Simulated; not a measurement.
HgS (P3₁21, No. 152), treated with PBEsol (PAW).

Settings: plane-wave cutoff 500 eV, 12×12×4 k mesh (along the axes of the cell as run), gaussian smearing 0.02 eV, scalar-relativistic PAW data made under PBE.

Cell (relaxed at this level):

```
CELL_PARAMETERS angstrom
      2.06801    -3.58190     0.00000
      2.06801     3.58190     0.00000
      0.00000     0.00000     9.41146
ATOMIC_POSITIONS crystal
  Hg 0.71012 0.00000 0.33333
  Hg 0.00000 0.71012 0.66667
  Hg 0.28988 0.28988 0.00000
  S  0.49998 0.00000 0.83333
  S  0.00000 0.49998 0.16667
  S  0.50002 0.50002 0.50000
```

### Question
What does this level give for the band gap?

### Answer

- band gap: 1.23 eV (on the SCF k mesh)

Spin–orbit coupling is not included.

Static lattice: no zero-point or thermal effects.

Cost on a shared machine: around 4 core-minutes (rough).

The program is an electronic-structure code.
